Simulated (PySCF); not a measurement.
C₂H₆S, triplet, at the geometry of the source list (a higher spin typed on purpose: for a closed-shell molecule this is an excited state).

Input for PySCF:
```python
from pyscf import gto, scf, dft

mol = gto.M(
    atom='''
C     1.28920000    0.41960000    0.22650000
S     0.02880000    0.52940000   -1.07260000
C    -1.28860000   -0.40750000   -0.25100000
H     1.53640000   -0.62310000    0.40600000
H     2.16240000    0.95180000   -0.13410000
H     0.91720000    0.88640000    1.13440000
H    -0.94620000   -1.41970000   -0.05390000
H    -2.13390000   -0.42670000   -0.92980000
H    -1.56550000    0.08980000    0.67460000
''',
    basis='3-21g',
    spin=2,
    verbose=5,
)

mf = dft.UKS(mol)
mf.xc = 'pbe0'
mf.kernel()
mf.analyze()
```

What does this run give for the nuclear repulsion energy, <S^2>, dipole moment, number of basis functions?


```yaml
nuclear_repulsion_energy: 110.9782 Eh
"<S^2>": 2.002
dipole_moment: 1.56 D
number_of_basis_functions: 43
```

These values belong to the state on which the SCF converged, which isn't shown to be the lowest.
